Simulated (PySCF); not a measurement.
How strong are the bonds of `N#CCC=O` (C3H3NO)?

Parent: `N#CCC=O` (C3H3NO). Atom numbers as in the mapped SMILES `[N:1]#[C:2][CH2:3][CH:4]=[O:5]`.

Energies: PBE0-D3(BJ)/def2-TZVP (PySCF, density fitting, integration grid level 2) on PBE0-D3(BJ)/def2-SVP structures. Thermal corrections: PBE0-D3(BJ)/def2-SVP frequencies, unscaled, ideal gas at 298.15 K and 1 bar, quasi-RRHO entropy.

```csv
bond,r / Å,radicals,BDE(298 K) / eV,BDFE / eV,D₀ / eV,Dₑ / eV
C3–C4,1.526,[CH2]C#N + [CH]=O,3.08,2.56,3.03,3.32
C3–H,1.105,N#C[CH]C=O + H•,3.59,3.24,3.54,3.88
C4–H,1.118,N#CC[C]=O + H•,3.80,3.44,3.74,4.07
```

Homolysis to relaxed radicals in the gas phase; the table need not hold every single bond outside rings.

Weakest of these: C3–C4 (3.08 eV); strongest: C4–H (3.80 eV).

Caveats: radicals beside a multiple bond are drawn in one resonance form, and their spin spreads.

Run with `OMP_NUM_THREADS=1 python redox_run.py task.json out` on 1 thread of Intel Xeon @ 2.70GHz, a shared host. Structures, frequencies and single points: 13 min of wall time.
